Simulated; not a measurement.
Input (CCSD(T)/6-31G*):

Input:
```yaml
crystal:
  periodic: [false, false, false]
  atoms:
    - {symbol: C, position_ang: [0.02626120, 0.80023624, -0.00162620]}
    - {symbol: N, position_ang: [-0.02330573, -0.71017665, 0.00144319]}
    - {symbol: H, position_ang: [-0.99358514, 1.17371220, -0.00278660]}
    - {symbol: H, position_ang: [-0.51214923, -1.06595556, 0.82736530]}
    - {symbol: H, position_ang: [-0.51150715, -1.06933122, -0.82339698]}
    - {symbol: H, position_ang: [0.55255591, 1.12478962, 0.89126304]}
    - {symbol: H, position_ang: [0.55325085, 1.12113599, -0.89542565]}
    - {symbol: H, position_ang: [0.91700769, -1.11453191, 0.00263580]}
basis:
  gaussian:
    orbitals: 6-31G*
total_charge: 1
magnetization: {spin_polarized: false}
correlation: {method: ccsd_t, electrons: outside_noble_gas}
```

Output:

```
Functional definition: HF
integrals: 0.01 GiB planned
475 factors; integrals over basis functions are off by at most 7.3e-4 eV
mean field: 0.07 GiB planned
mean field evaluation 1: about -2597.9392 eV, gradient 3.6e1 eV
mean field evaluation 2: about -2597.9368 eV, gradient 3.6e1 eV
mean field evaluation 4: about -2600.6573 eV, gradient 2.3e0 eV
mean field evaluation 8: about -2600.6727 eV, gradient 6.6e-3 eV
mean field evaluation 16: about -2600.6727 eV, gradient 1.0e-1 eV
mean field -2600.67273896 eV, -95.5729603573 hartree, gradient 6.3e-6 eV, S^2 0.000000; 0 other end points of the search recorded, 0 dependent functions left out
2 core orbitals not correlated
reference -2600.67273896 eV, -95.5729603573 hartree; 7, 7 occupied and 33, 33 virtual orbitals, 475 factors
second order -8.03212811 eV of doubles, -0.00000000 eV of singles
coupled cluster: 0.07 GiB planned
cycle   1  -8.56937245 eV  change   -5.4e-1 eV  update   5.4e-2
cycle   2  -8.81657075 eV  change   -2.5e-1 eV  update   1.7e-2
cycle   3  -8.84610117 eV  change   -3.0e-2 eV  update   4.6e-3
cycle   4  -8.84762842 eV  change   -1.5e-3 eV  update   1.1e-3
cycle   5  -8.84791096 eV  change   -2.8e-4 eV  update   2.3e-4
cycle   6  -8.84790893 eV  change    2.0e-6 eV  update   5.4e-5
cycle   7  -8.84791229 eV  change   -3.4e-6 eV  update   1.1e-5
perturbative correction -0.17546372 eV, -0.0064481727 hartree
Total energy: -2609.69611497 eV, -95.9045633095 hartree
```

It need not be the lowest isomer of its formula.
